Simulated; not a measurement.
Someone proposes this structure and relaxes it. SiCl4, multiplicity 3.

```xyz
5

Cl    -1.1785    -1.1881    -1.1193
Si    -0.0384     0.0142    -0.0312
Cl    -0.7866     1.8655     0.0616
Cl     0.1555    -0.7795     1.8912
Cl     1.8479     0.0879    -0.8022
```
Charge 0, spin multiplicity 3.

**Question.** Where does a relaxation with PBE0/def2-TZVP, unrestricted take it?

**Answer.** After 31 energy evaluations the energy has fallen by 253.5 kJ/mol and it ends as a unit of Cl3Si + Cl held by a long Cl4···Cl5 bond of 2.67 Å, SMILES Cl[Si](Cl)Cl.[Cl]. Against the intended bonding: No longer counted as bonds: Si2–Cl4 (2.09 → 2.83 Å). The end point (C1): minimum.

Final geometry:
```xyz
5

Cl    -1.1833    -1.1397    -1.1786
Si    -0.4161     0.3136     0.0291
Cl    -0.7821     2.1407    -0.8328
Cl     0.7022    -1.4344     1.9605
Cl     1.6792     0.1198     0.0219
```

At this level the state lies 429.7 kJ/mol above the end found at multiplicity 1. At the end point <S²> = 2.01. Which piece holds the spin is not read from the run. Bonds are judged by distance (1.2 times the sum of covalent radii, 1.32 for bridging hydrogen, 1.5 where pieces are held stiffly; atoms across a flat four-ring of two O, N, S or halogen bridges, and doubly bridged s-block atoms, are not joined).
